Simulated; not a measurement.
**fcc Ag**

The numbers are results of PBE (PAW), not measurements.

Numerical settings: plane-wave cutoff 500 eV, 14×18×1 k mesh (along the axes of the cell as run), Fermi–Dirac smearing 0.1 eV, scalar-relativistic PAW data made under PBE.

Cell: relaxed at this level.

* **surface energy of the (110) face**: 0.89 J/m²
* **work function of the (110) face**: 4.20 eV

The slab of 12 atoms is relaxed and unreconstructed.

Computed values are for the static lattice.

The result took about 23 core-minutes (a rough figure).
